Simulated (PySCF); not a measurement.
Molecule: `C[C@@H](CC)Cl`, C₄H₉Cl.

Geometry:
| atom | x (Å) | y (Å) | z (Å) |
| --- | --- | --- | --- |
| C1 | 1.845 | -0.104 | 0.636 |
| C2 | 0.615 | -0.422 | -0.195 |
| C3 | -0.626 | 0.369 | 0.179 |
| C4 | -1.856 | -0.030 | -0.607 |
| Cl5 | -0.327 | 2.139 | -0.065 |
| H6 | 2.701 | -0.723 | 0.328 |
| H7 | 1.664 | -0.292 | 1.706 |
| H8 | 2.128 | 0.952 | 0.524 |
| H9 | 0.355 | -1.491 | -0.089 |
| H10 | 0.821 | -0.260 | -1.267 |
| H11 | -0.818 | 0.271 | 1.260 |
| H12 | -2.081 | -1.095 | -0.435 |
| H13 | -1.692 | 0.120 | -1.685 |
| H14 | -2.730 | 0.563 | -0.305 |

Geometry PBE0-D3(BJ)/def2-SVP throughout; GIAO in PySCF, gas phase, one conformer, non-relativistic; equivalent atoms averaged; functional PBE0.

(1) How do the shifts δ (against TMS, HCl at the same level) depend on the basis set? (a selection of nuclei; ppm; last column core-seconds on 1 thread of an Arm Neoverse V1, shared host)

(2) Which nucleus among those listed moves most, in ppm?

(3) Taking the largest basis, pcSseg-2 (313 functions), as the yardstick, rank the others by their worst heavy-atom deviation.

Results:

(1) 
```csv
basis set,functions,C3,C2,C4,C1,Cl5,H11,H12/H13/H14,H10,H6/H7/H8,core-s
pcSseg-0,67,64.4,35.4,29.9,15.4,134.0,3.41,1.62,1.40,1.22,5.6
cc-pVDZ,119,65.5,36.3,27.5,14.3,138.1,3.53,1.33,1.34,1.03,11
pcSseg-1,137,65.6,36.3,28.2,14.1,158.6,3.50,1.43,1.28,1.14,11
aug-cc-pVDZ,200,65.4,36.2,26.5,13.3,152.0,3.83,1.50,1.48,1.16,24
IGLO-III,274,67.0,37.8,28.5,14.0,164.2,3.77,1.41,1.43,1.10,38
cc-pVTZ,280,65.8,36.7,27.8,13.7,151.1,3.74,1.40,1.41,1.09,39
pcSseg-2,313,68.0,38.2,28.9,14.3,163.4,3.76,1.40,1.40,1.10,50
```

(2) Cl5 (chlorine bonded to C): from 134.0 ppm with pcSseg-0 to 164.2 ppm with IGLO-III. The smallest spread is 0.19 ppm, at H6/H7/H8. Proton shifts span only some 12 ppm, so a few tenths of a ppm matter as much there as several ppm in carbon.

(3) IGLO-III 1.0 ppm (274 functions), pcSseg-1 4.8 ppm (137 functions), aug-cc-pVDZ 11.4 ppm (200 functions), cc-pVTZ 12.3 ppm (280 functions), cc-pVDZ 25.3 ppm (119 functions), pcSseg-0 29.4 ppm (67 functions).

A small basis that lands close on one nucleus may do so by chance; judge by the trend and by all nuclei.
